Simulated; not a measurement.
# CH₂Al (quartet): inputs that go wrong at distance Al1–C2 = 6.639 Å

1 input is run for CH₂Al (quartet) as typed; the log has to tell whether the result can be used and what must change.

Program: an electronic-structure code, Gaussian basis. Level of theory: the settings change from run to run. These are calculated values, not measurements.

18 further runs of the same task are left out: 15 that didn't finish, 3 set aside as unsound or not needed.

## (1) The system

The geometry derives from a PBE0/def2-TZVP stationary point (not a proven minimum). One bond is set to the value named and the two fragments are kept rigid.

4 atoms, charge 0, spin multiplicity 4.

Atoms are counted from 1 here; the program's logs count them from 0.

Bond lengths: Al1–H3 1.580 Å, Al1–H4 1.580 Å. Angles: H3–Al1–H4 124.6°.

Geometry (Å):

```xyz
4
CH2Al
Al    0.0000    0.0000    1.9083
C     0.0000    0.0000   -4.7307
H     0.0000    1.3990    2.6433
H     0.0000   -1.3990    2.6433
```

## (2) Attempt 1

in.yaml reads:

```yaml
crystal:
  periodic: [false, false, false]
  atoms:
    - {symbol: Al, position_ang: [0.000000, 0.000000, 1.908340]}
    - {symbol: C, position_ang: [0.000000, 0.000000, -4.730660]}
    - {symbol: H, position_ang: [0.000000, 1.398998, 2.643314]}
    - {symbol: H, position_ang: [0.000000, -1.398998, 2.643314]}
basis:
  gaussian: {orbitals: 6-31G}
magnetization: {spin_polarized: false, initial_magnetization: 3}
hamiltonian: {xc: {name: PBE0}}
correlation: {method: mp4, electrons: valence}
output: {forces: true}
```

Run with:

```console
$ dft run in.yaml --threads 1 --pin off --events-out ev --progress --plain --max-ram 2393MiB
```

The log of the run:

```text
Error: YAML parse error: error: line 12 column 23: unknown variant `mp4`, expected one of mp2, rpa, ccsd, ccsd_t, bccd, bccd_t, ccsdt, ccsdt_q, ccsdt_q_b, ccsdtq, fci, sc_nevpt2, fic_nevpt4_sd, fic_mrcisd_q, fic_mrcisd_q_relaxed
  --> <input>:12:23
   |
10 | magnetization: {spin_polarized: false, initial_magnetization: 3}
11 | hamiltonian: {xc: {name: PBE0}}
12 | correlation: {method: mp4, electrons: valence}
   |                       ^ unknown variant `mp4`, expected one of mp2, rpa, ccsd, ccsd_t, bccd, bccd_t, ccsdt, ccsdt_q, ccsdt_q_b, ccsdtq, fci, sc_nevpt2, fic_nevpt4_sd, fic_mrcisd_q, fic_mrcisd_q_relaxed
13 | output: {forces: true}
   |
```

Run time: 0.03 s. Hardware: 1 thread of Arm Neoverse N1, shared host.

**Diagnosis.** The run was refused. The method's name isn't one that the program knows. Cure: name one from the list in the message.

## (3) How the runs ended

| attempt | level | ended | cause | time |
| --- | --- | --- | --- | --- |
| 1 | 'mp4'/6-31G | refused | the method's name isn't one that the program knows | 0.03 s |

1 refused.
